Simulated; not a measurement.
bcc Ta

These are PBE (PAW) values and carry that method's errors.

Run with plane-wave cutoff 500 eV, 12×12×1 k mesh (along the axes of the cell as run), Fermi–Dirac smearing 0.1 eV, scalar-relativistic PAW data made under PBE.

Cell: relaxed at this level.

| Quantity | Value |
|---|---|
| surface energy of the (311) face | 2.72 J/m² |
| work function of the (311) face | 3.81 eV |

The slab of 22 atoms is relaxed and unreconstructed.

Spin–orbit coupling is not included.
